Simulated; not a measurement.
C3H2F2O, SMILES `O=C1CC1(F)F`, relaxed with RKS PBE-D4/def2-SVP from a rough embedded geometry. The force threshold is 0.03 eV/Å; the program also tests the step.

Charge 0, multiplicity 1.

Start:

```xyz
8

O     0.105    1.573   -1.431
C     0.006    0.675   -0.625
C     0.639    0.141    0.503
C    -0.596   -0.498   -0.125
F    -1.801   -0.406    0.649
F    -0.591   -1.719   -0.717
H     0.617    0.664    1.425
H     1.621   -0.430    0.322
```

| step | energy (eV) | largest force (eV/Å) | largest move (Å) |
| --- | --- | --- | --- |
| 1 | -10602.6159 | 4.510 | 0.000 |
| 2 | -10602.9902 | 2.382 | 0.079 |
| 3 | -10603.1092 | 0.368 | 0.061 |
| 4 | -10603.1151 | 0.112 | 0.018 |
| 5 | -10603.1183 | 0.058 | 0.041 |
| 6 | -10603.1189 | 0.026 | 0.009 |

End:

```xyz
8

O     0.038    1.602   -1.513
C     0.014    0.727   -0.689
C     0.671    0.098    0.510
C    -0.619   -0.489   -0.085
F    -1.755   -0.390    0.639
F    -0.549   -1.688   -0.702
H     0.595    0.616    1.484
H     1.605   -0.475    0.356
```

It took 6 s on 4 threads of an Intel Xeon 6975P-C on a shared host, with 0.19 GiB of host memory at the peak.
